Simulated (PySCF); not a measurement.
CH3Cl, triplet, at the geometry of the source list (a higher spin typed on purpose: for a closed-shell molecule this is an excited state), with bond 2-1 at 1.6 times its length. Base run: CAMB3LYP/STO-3G run with PySCF.

The PySCF input:
```python
from pyscf import gto, scf, dft

mol = gto.Mole()
mol.atom = '''
    C    -0.14950000   -0.00800000   -0.00390000
    Cl    2.68282000    0.14336000    0.06970000
    H    -0.43590000   -0.64780000   -0.83250000
    H    -0.49370000   -0.42530000    0.93700000
    H    -0.54150000    0.99450000   -0.14280000
'''
mol.basis = 'sto-3g'
mol.spin = 2
mol.verbose = 4
mol.build()

mf = dft.UKS(mol)
mf.xc = 'camb3lyp'
mf.kernel()
mf.analyze()
```

Variants of this job, named by their change:

```csv
change,ΔE vs base (µEh),SCF cycles,<S^2>
base,0.0,9,2.002
conv_tol = 1e-4,0.4,5,2.002
diis = off; damp = 0.3 (with mf.diis_start_cycle = 200; with mf.max_cycle = 150),0.0,17,2.002
level_shift = 1.0 (with mf.max_cycle = 100),0.2,51,2.002
conv_tol = 1e-6,0.0,7,2.002
level_shift = 0.3 (with mf.max_cycle = 100),0.1,25,2.002
init_guess = sap,0.5,13,2.002
conv_tol_grad = 1e-3,0.0,9,2.002
level_shift = 0.1 (with mf.max_cycle = 100),0.1,12,2.002
diis_space = 12,0.0,9,2.002
damp = 0.5; diis_start_cycle = 5,0.0,11,2.002
init_guess = atom,-0.2,8,2.002
diis = off; damp = 0.6 (with mf.diis_start_cycle = 200; with mf.max_cycle = 150),0.0,30,2.002
```

Open shells are given as the SCF converged; they aren't shown to be the lowest states, and a large step between rows can be another state.
